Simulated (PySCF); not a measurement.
A coupled-cluster job on `C#CC#CC=C`.

Computed with EOM-CCSD/aug-cc-pVDZ, vertical, frozen core, gas phase (PySCF 2.14.0). Geometry: PBE0-D3(BJ)/def2-SVP. The input is one job of a driver script: a line of settings, then coordinates in Å.

Command:
```bash
OMP_NUM_THREADS=1 python probes_run.py task.json out
```

Input:
```
{"job": {"kind": "eom", "basis": "aug-cc-pVDZ", "nee": 0}, "charge": 0, "multiplicity": 1}
C      3.051772     1.796967    -0.893178
C      2.108474     1.070967    -0.635967
C      1.047742     0.257488    -0.345129
C      0.095968    -0.465881    -0.089514
C     -0.983309    -1.330694     0.218650
C     -2.277709    -0.976363     0.174129
H      3.885393     2.434907    -1.121685
H     -0.711565    -2.352929     0.509926
H     -2.583888     0.032770    -0.112162
H     -3.060043    -1.695937     0.425293
```

Problem. What does the run print?

Solution. 
```
E(HF) = -229.4093597054
E(MP2) = -230.1948491715
E(CCSD) = -230.2241822764
T1 diagnostic = 0.0125

EOM-IP-CCSD (eV)   Koopmans (eV)
   9.0925       8.9448
   9.6890       9.7238
  11.3577      11.6690
  12.3462      13.0850
  12.7879      13.6846
  13.5854      14.9480
  15.4114      17.2030
  16.6995      18.7246
```

Problem. What share of the CCSD correlation energy does MP2 give?

Solution. MP2 -0.78549 Eh against CCSD -0.81482 Eh: 96.4 %.

Problem. How far is the first EOM-IP root from its Koopmans value?

Solution. 9.09 eV against 8.94 eV, a difference of +0.15 eV.

Main results: CCSD correlation energy -0.8148 Eh; T1 diagnostic 0.012; first ionisation 9.09 eV.

On one thread of an Arm Neoverse V1, shared host with 32 logical CPUs at a one-minute load of 16, this took 11 min wall and 3.1 GiB of memory at its peak.
Labels such as C1 count atoms from 1, the log's own numbers from 0.
